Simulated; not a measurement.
Input for the program: R-CCSD(T)/aug-cc-pV(T+d)Z on HCl (SMILES Cl) with ghost functions, monomers drawn apart or pushed together. Files ending in .json are basis or fitting sets from the Basis Set Exchange.

Input:
```yaml
crystal:
  periodic: [false, false, false]
  atoms:
    - {symbol: Cl, position_ang: [0.16152269, 0.47010764, 0.07032463]}
    - {symbol: H, position_ang: [-0.60971618, -0.44580183, -0.39279105]}
basis:
  gaussian:
    orbitals: aug-cc-pV_T+d_Z.json
    ghost_atoms:
      - {symbol: Cl, position_ang: [-0.63691229, -0.89003581, 3.19361567]}
      - {symbol: H, position_ang: [-0.21737001, -0.24462192, 2.16069619]}
magnetization: {spin_polarized: false}
correlation: {method: ccsd_t, electrons: outside_noble_gas}
scf: {lower_state_search: off}
```

Predict the final total energy.

-460.3463 hartree (reference determinant -460.1086, T1 diagnostic 0.006).

How many basis functions does it have, and what does it roughly cost on one machine?

156 functions; around 10 core-seconds (rough).
